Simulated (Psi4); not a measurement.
**C3H7Cl (1-chloropropane): wB97M-V/6-31G(d) (spherical functions)**

Aim: the energy change on altering one bond length of C3H7Cl (1-chloropropane) at wB97M-V/6-31G* (spherical functions), from 2 runs. 

The results are computed with Psi4 1.11.

1 further run of the same task is left out (set aside as unsound or not needed).

## Step 1: Starting point

C3H7Cl: 11 atoms, total charge 0, spin state singlet. SMILES: `CCCCl`. The shape is that of a PBE0-D4/def2-TZVP optimisation. This is one conformer, not always the lowest.

Bond lengths: C1–C2 1.517 Å, C2–C3 1.511 Å, C3–Cl4 1.790 Å, C1–H5 1.091 Å, C1–H6 1.092 Å, C1–H7 1.094 Å, C2–H8 1.094 Å, C2–H9 1.097 Å, C3–H10 1.089 Å, C3–H11 1.091 Å. Some angles: C1–C2–C3 114.0°, C2–C3–Cl4 112.2°, C1–C2–H8 110.4°, C1–C2–H9 109.9°, C3–C2–H8 109.0°, C3–C2–H9 106.7°, C2–C1–H5 111.0°, C2–C1–H6 111.0°, C2–C1–H7 111.1°, C2–C3–H10 111.6°.

## Step 2: The energy at wB97M-V/6-31G(d) (spherical functions)

Contents of c3h7cl.xyz:

```xyz
11
C3H7Cl
C     -0.811400     1.004000     0.042600
C     -0.136300    -0.246800     0.573600
C      0.973200    -0.768100    -0.310500
Cl     0.367700    -1.319700    -1.901800
H     -1.275800     0.816000    -0.927000
H     -1.588000     1.349300     0.727700
H     -0.090500     1.816700    -0.083200
H     -0.872100    -1.041800     0.726600
H      0.310900    -0.042500     1.554000
H      1.471500    -1.627200     0.136700
H      1.716000     0.003200    -0.518100
```

Contents of run.py:

```python
import numpy as np
from ase.calculators.psi4 import Psi4
from ase.io import read

a = read('c3h7cl.xyz')
calc = Psi4(atoms=a, method='wb97m-v', basis='6-31G*', memory='1600MB', num_threads=1, charge=0, multiplicity=1, label='calc')
calc.psi4.set_options({'puream': True, 'e_convergence': 1e-09, 'd_convergence': 1e-08, 'scf_type': 'pk', 'dft_radial_points': 99, 'dft_spherical_points': 590})
a.calc = calc

print(f'energy: {a.get_potential_energy():.6f} eV')
```

Command:

```console
$ python run.py
```

calc.dat:

```text
[...]
  Running in c1 symmetry.
[...]
  Nuclear repulsion =  163.291933760511938
[...]
  Multiplicity = 1
[...]
  Nalpha       = 21
  Nbeta        = 21
[...]
    Number of basis functions: 74
[...]
   @RKS iter   1:  -578.49983008876563   -4.15902e-01   6.13329e-03 ADIIS/DIIS
[...]
   @RKS iter  11:  -578.61668495698541   -8.98126e-12   9.11713e-09 DIIS
[...]
    Orbital Energies [Eh]
    ---------------------
    Doubly Occupied:
       1A   -101.846732     2A    -10.405474     3A    -10.359303
       4A    -10.339220     5A     -9.626173     6A     -7.331391
       7A     -7.322463     8A     -7.322327     9A     -0.981148
      10A     -0.891722    11A     -0.794546    12A     -0.703044
      13A     -0.581856    14A     -0.573509    15A     -0.527999
      16A     -0.497206    17A     -0.464019    18A     -0.454114
      19A     -0.437303    20A     -0.387152    21A     -0.385136
[...]
  @RKS Final Energy:  -578.61668495698541
   => Energetics <=
    Nuclear Repulsion Energy =            163.2919337605119381
    One-Electron Energy =               -1117.6925517480385679
    Two-Electron Energy =                 410.3998619291547811
    DFT Exchange-Correlation Energy =     -34.7825473242665026
    Empirical Dispersion Energy =           0.0000000000000000
    VV10 Nonlocal Energy =                  0.1666184256529328
    Total Energy =                       -578.6166849569854094
[...]
 Multipole Moments:
 ------------------------------------------------------------------------------------
     Multipole            Electronic (a.u.)      Nuclear  (a.u.)        Total (a.u.)
 ------------------------------------------------------------------------------------
 L = 1.  Multiply by 2.5417464519 to convert [e a0] to [Debye]
 Dipole X            :          1.7532619           -1.5729003            0.1803616
 Dipole Y            :         -5.3620605            5.6586417            0.2965812
 Dipole Z            :         -6.9131512            7.6862790            0.7731278
 Magnitude           :                                                    0.8474770
[...]
```

The script printed:

```text
energy: -15744.961975 eV
```

Run time: 3.1 min. Hardware: 1 thread of Intel Xeon Platinum 8488C (Sapphire Rapids), shared host; peak memory 1.1 GiB.

## Step 3: The distorted shape

Contents of calc.inp:

```
memory 1600 MB

molecule system {
  0 1
  C     -2.00415660     2.70903011    -0.34204799
  C     -0.72840249     0.34536068     0.66139658
  C      1.36824864    -0.63975355    -1.00931028
  Cl     0.22401947    -1.68212648    -4.01643146
  H     -2.88174541     2.35376160    -2.17432644
  H     -3.47171791     3.36155254     0.95260338
  H     -0.64185304     4.24481054    -0.57977553
  H     -2.11886298    -1.15697159     0.95052468
  H      0.11668303     0.73143172     2.51408408
  H      2.78073199    -3.07496235     0.25832556
  H      2.77193721     0.81779221    -1.40161743
  units au
  symmetry c1
}

set puream true
set e_convergence 1e-09
set d_convergence 1e-08
set scf_type pk
set dft_radial_points 99
set dft_spherical_points 590

energy('wb97m-v/6-31G*')
```

Command:

```console
$ psi4 -n 1 calc.inp calc.out
```

calc.out:

```text
[...]
  Running in c1 symmetry.
[...]
  Nuclear repulsion =  161.242577694208592
[...]
  Multiplicity = 1
[...]
  Nalpha       = 21
  Nbeta        = 21
[...]
    Number of basis functions: 74
[...]
   @RKS iter   1:  -578.41163412795504   -5.58998e-01   6.26760e-03 ADIIS/DIIS
[...]
   @RKS iter  12:  -578.54104235610123   -1.47793e-12   2.81233e-09 DIIS
[...]
    Orbital Energies [Eh]
    ---------------------
    Doubly Occupied:
       1A   -101.854325     2A    -10.446909     3A    -10.364320
       4A    -10.344908     5A     -9.633542     6A     -7.338838
       7A     -7.329829     8A     -7.329650     9A     -0.981859
      10A     -0.896681    11A     -0.786296    12A     -0.697744
      13A     -0.581547    14A     -0.548203    15A     -0.522736
      16A     -0.500020    17A     -0.461572    18A     -0.444155
      19A     -0.440250    20A     -0.392503    21A     -0.366615
[...]
  @RKS Final Energy:  -578.54104235610123
   => Energetics <=
    Nuclear Repulsion Energy =            161.2425776942085918
    One-Electron Energy =               -1113.4428201193286441
    Two-Electron Energy =                 408.1694472891967393
    DFT Exchange-Correlation Energy =     -34.6766664451516107
    Empirical Dispersion Energy =           0.0000000000000000
    VV10 Nonlocal Energy =                  0.1664192249735830
    Total Energy =                       -578.5410423561012294
[...]
 Multipole Moments:
 ------------------------------------------------------------------------------------
     Multipole            Electronic (a.u.)      Nuclear  (a.u.)        Total (a.u.)
 ------------------------------------------------------------------------------------
 L = 1.  Multiply by 2.5417464519 to convert [e a0] to [Debye]
 Dipole X            :          1.3758856           -1.3574993            0.0183863
 Dipole Y            :         -4.8342234            5.2872770            0.4530535
 Dipole Z            :         -7.2351500            7.8795913            0.6444412
 Magnitude           :                                                    0.7879721
[...]
```

Run time: 3.3 min. Hardware: 1 thread of Intel Xeon Platinum 8488C (Sapphire Rapids), shared host; peak memory 1.1 GiB.

## Step 4: Results

Level: wB97M-V/6-31G* (spherical functions).

| quantity | value |
| --- | --- |
| first shape: total energy | -578.61668 Eh |
| first shape: dipole moment | 2.15 D |
| first shape: HOMO energy | -10.48 eV |
| first shape: LUMO energy | 3.58 eV |
| first shape: HOMO–LUMO gap | 14.07 eV |
| distorted shape: total energy | -578.54104 Eh |
| distorted shape: dipole moment | 2.00 D |
| distorted shape: HOMO energy | -9.98 eV |
| distorted shape: LUMO energy | 1.89 eV |
| distorted shape: HOMO–LUMO gap | 11.86 eV |
| energy change with the C3–H10 bond stretched from 1.089 to 1.634 Å | 2.058 eV |

In words: With the C3–H10 bond stretched from 1.089 to 1.634 Å the energy rises by 2.06 eV (199 kJ/mol). The first shape isn't relaxed at this level, so the change isn't measured from a minimum.
